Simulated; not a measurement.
Ta3In: from a trial structure to a relaxed crystal

Theory: DFT PBE, scalar-relativistic, plane waves, PAW. Cutoff 420 eV, Γ-centred k mesh, Gaussian smearing, no spin polarisation in the final step.

Ta3In was placed on the Ni3Sn (D0_19) structure type (P6_3/mmc, No. 194), with In in place of Sn, Ta in place of Ni, at a guessed volume.

```xyz
8
Lattice="6.0066 0.0000 0.0000 -3.0033 5.2018 0.0000 0.0000 0.0000 4.8212" Properties=species:S:1:pos:R:3 pbc="T T T"
Ta    3.0033    3.4644    1.2053
Ta   -1.4986    4.3331    3.6159
Ta    1.5046    0.8687    1.2053
Ta    0.0000    1.7374    3.6159
Ta    4.5019    0.8687    1.2053
Ta    1.4986    4.3331    3.6159
In    0.0000    3.4679    1.2053
In    3.0033    1.7339    3.6159
```

Cell and atoms relax at zero pressure; the relaxation can't lower the symmetry of the start. After a coarse first stage the cell is made exact in the group found at 0.06 Å.

Formation energies are uncorrected and refer to the elements' standard structures at the same level.

Which crystal results?

It keeps P6_3/mmc (No. 194). The result has the Ni3Sn (D0_19) structure. Conventional cell: a = 6.024 Å, c = 4.866 Å. Ta has 6 Ta at 2.86–2.94 Å, 4 In at 3.01–3.04 Å and 2 Ta at 3.17 Å; In has 12 Ta at 3.01–3.04 Å.

```xyz
8
Lattice="6.0244 0.0000 0.0000 -3.0122 5.2173 0.0000 0.0000 0.0000 4.8661" Properties=species:S:1:pos:R:3 pbc="T T T"
Ta    3.0122    3.5673    1.2165
Ta   -1.5832    4.3923    3.6496
Ta    1.4290    0.8250    1.2165
Ta    0.0000    1.6500    3.6496
Ta    4.5955    0.8250    1.2165
Ta    1.5832    4.3923    3.6496
In    0.0000    3.4782    1.2165
In    3.0122    1.7391    3.6496
```

What are its volume, energy, density and gap?

The volume per atom is 19.12 Å³. The density is 14.28 g/cm³ and the energy over the elements is 0.17 eV/atom. The gap on the 6×6×8 mesh is 0 eV (a metal).

The final run used a 6×6×8 mesh on its 8-atom cell and 0.10 eV smearing. The k mesh leaves about 4 meV/atom of noise in metals. Spin–orbit coupling is left out. Symmetry constrained the relaxation, so the result can be a saddle point.

Cost: 3 runs of about 2.5 core-minutes in all, on Arm Neoverse V2 (shared hosts).